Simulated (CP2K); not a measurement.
# CH4N (methyl amino radical): GFN1-xTB

Aim: the energy change on altering one bond length of CH4N (methyl amino radical) at GFN1-xTB, from 2 runs. 

The results are computed with CP2K 2026.2.

5 further runs of the same task are left out: 2 that didn't finish, 3 set aside as unsound or not needed.

## Step 1: The structure to begin with

CH4N: 6 atoms, total charge 0, spin state doublet. SMILES: `C[NH]`. Geometry: relaxed at PBE0-D4/def2-TZVP.

Bond lengths: C1–N2 1.430 Å, C1–H3 1.101 Å, C1–H4 1.091 Å, C1–H5 1.101 Å, N2–H6 1.025 Å. Angles: C1–N2–H6 106.9°, N2–C1–H3 111.4°, N2–C1–H4 110.8°, N2–C1–H5 111.7°, H3–C1–H4 108.5°, H3–C1–H5 105.6°, H4–C1–H5 108.6°.

## Step 2: The energy at GFN1-xTB

mol.inp

```
&GLOBAL
    PROJECT mol
    RUN_TYPE ENERGY
    PRINT_LEVEL MEDIUM
&END GLOBAL

&FORCE_EVAL
    METHOD QS
    &DFT
        MULTIPLICITY 2
        LSD T
        &QS
            METHOD XTB
            EPS_DEFAULT 1.0E-10
            &XTB
                GFN_TYPE 1
                CHECK_ATOMIC_CHARGES F
            &END XTB
        &END QS
        &POISSON
            PERIODIC NONE
            POISSON_SOLVER ANALYTIC
        &END POISSON
        &SCF
            SCF_GUESS ATOMIC
            EPS_SCF 1.0E-06
            MAX_SCF 100
            &DIAGONALIZATION
                ALGORITHM STANDARD
            &END DIAGONALIZATION
            &MIXING
                METHOD BROYDEN_MIXING
                ALPHA 0.4
                NBUFFER 8
            &END MIXING
        &END SCF
        &PRINT
            &MOMENTS
                PERIODIC F
                REFERENCE COM
                MAX_MOMENT 1
            &END MOMENTS
            &MO ON
                ENERGIES T
                OCCUPATION_NUMBERS T
                NDIGITS 6
                &EACH
                    QS_SCF 0
                &END EACH
                ADD_LAST NUMERIC
            &END MO
            &HIRSHFELD OFF
            &END HIRSHFELD
        &END PRINT
    &END DFT
    &SUBSYS
        &CELL
            ABC 9.7 10.4 10.1
            PERIODIC NONE
        &END CELL
        &COORD
            C     -0.068100    -0.273300    -0.237300
            N     -0.284200     0.423100     0.992400
            H     -0.267300     0.373500    -1.106000
            H     -0.712900    -1.151300    -0.303700
            H      0.978900    -0.597100    -0.342200
            H      0.353600     1.225100     0.996700
        &END COORD
        &TOPOLOGY
            &CENTER_COORDINATES
            &END CENTER_COORDINATES
        &END TOPOLOGY
    &END SUBSYS
&END FORCE_EVAL
```

Command:

```
$ OMP_NUM_THREADS=1 cp2k.psmp -i mol.inp -o mol.out
```

The log of the run:

```text
CP2K| version string:                                       CP2K version 2026.2
[...]
 GLOBAL| Method name                                                        CP2K
[...]
 GLOBAL| Run type                                                         ENERGY
[...]
                             - Atoms:                                          6
[...]
                             - Spherical basis functions:                     16
[...]
 Number of electrons:                                                          7
[...]
     1 NoMix/Diag. 0.40E+00    0.0     0.20375189        -7.3217515835 -7.32E+00
[...]
    19 Broy./Diag. 0.40E+00    0.0     0.00000093        -7.3795968192  6.28E-07
  *** SCF run converged in    19 steps ***
[...]
 TB_DIPOLE| Moment [Debye]          0.86741256       0.07768421      -1.29544400
 TB_DIPOLE| Derivative [a.u.]       0.00000000       0.00000000       0.00000000
[...]
 ENERGY| Total FORCE_EVAL ( QS ) energy [hartree]             -7.379596819226876
[...]
```

Wall time 0.34 s (1 thread of Arm Neoverse V1, shared host).

## Step 3: The distorted shape at the same level

job.inp

```
&GLOBAL
   PROJECT_NAME job
   RUN_TYPE ENERGY
   PRINT_LEVEL MEDIUM
&END GLOBAL

&FORCE_EVAL
   METHOD QS
   &DFT
      MULTIPLICITY 2
      UNRESTRICTED_KOHN_SHAM T
      # Quickstep
      &QS
         METHOD XTB
         EPS_DEFAULT 1.0E-10
         &XTB
            GFN_TYPE 1
            CHECK_ATOMIC_CHARGES F
         &END XTB
      &END QS
      # no periodic images
      &POISSON
         PERIODIC NONE
         POISSON_SOLVER ANALYTIC
      &END POISSON
      # SCF settings
      &SCF
         SCF_GUESS ATOMIC
         EPS_SCF 1.0E-06
         MAX_SCF 100
         &DIAGONALIZATION
            ALGORITHM STANDARD
         &END DIAGONALIZATION
         &MIXING
            METHOD BROYDEN_MIXING
            ALPHA 0.4
            NBUFFER 8
         &END MIXING
      &END SCF
      # extra output
      &PRINT
         &MOMENTS
            PERIODIC F
            REFERENCE COM
            MAX_MOMENT 1
         &END MOMENTS
         &MO ON
            ENERGIES T
            OCCUPATION_NUMBERS T
            NDIGITS 6
            &EACH
               QS_SCF 0
            &END EACH
            ADD_LAST NUMERIC
         &END MO
         &HIRSHFELD OFF
         &END HIRSHFELD
      &END PRINT
   &END DFT
   # structure
   &SUBSYS
      # vacuum box
      &CELL
         ABC 9.7 10.4 10.8
         PERIODIC NONE
      &END CELL
      &COORD
         C      0.091263    -0.790750     0.457673
         N     -0.124837    -0.094350     1.687373
         H     -0.267300     0.373500    -1.106000
         H     -0.553537    -1.668750     0.391273
         H      1.138263    -1.114550     0.352773
         H      0.512963     0.707650     1.691673
      &END COORD
      &TOPOLOGY
         &CENTER_COORDINATES
         &END CENTER_COORDINATES
      &END TOPOLOGY
   &END SUBSYS
&END FORCE_EVAL
```

Command:

```
$ OMP_NUM_THREADS=1 cp2k.psmp -i job.inp > job.out 2>&1
```

The log of the run:

```text
CP2K| version string:                                       CP2K version 2026.2
[...]
 GLOBAL| Method name                                                        CP2K
[...]
 GLOBAL| Run type                                                         ENERGY
[...]
                             - Atoms:                                          6
[...]
                             - Spherical basis functions:                     16
[...]
 Number of electrons:                                                          7
[...]
     1 NoMix/Diag. 0.40E+00    0.0     0.90700260        -7.1523075438 -7.15E+00
[...]
    32 Broy./Diag. 0.40E+00    0.0     0.00000035        -7.2721705172  7.46E-07
  *** SCF run converged in    32 steps ***
[...]
 TB_DIPOLE| Moment [Debye]          0.92142688      -0.06165280      -0.81462628
 TB_DIPOLE| Derivative [a.u.]       0.00000000       0.00000000       0.00000000
[...]
 ENERGY| Total FORCE_EVAL ( QS ) energy [hartree]             -7.272170517188170
[...]
```

Wall time 0.36 s (1 thread of Arm Neoverse V1, shared host).

## Step 4: Results

Level: GFN1-xTB.

| quantity | value |
| --- | --- |
| first shape: total energy | -7.37960 Eh |
| first shape: dipole moment (from atomic charges alone) | 1.56 D |
| first shape: HOMO energy (highest over α and β) | -10.41 eV |
| first shape: dispersion energy | -2.23 kJ/mol |
| distorted shape: total energy | -7.27217 Eh |
| distorted shape: dipole moment (from atomic charges alone) | 1.23 D |
| distorted shape: HOMO energy (highest over α and β) | -10.75 eV |
| distorted shape: dispersion energy | -2.69 kJ/mol |
| energy change with the C1–H3 bond stretched from 1.101 to 1.982 Å | 2.923 eV |

With the C1–H3 bond stretched from 1.101 to 1.982 Å the energy rises by 2.92 eV (282 kJ/mol). The first shape isn't relaxed at this level, so the change isn't measured from a minimum. The dipole (first shape) comes from point charges on the atoms alone, without atomic dipoles, so it is partial. The dipole (distorted shape) comes from point charges on the atoms alone, without atomic dipoles, so it is partial.
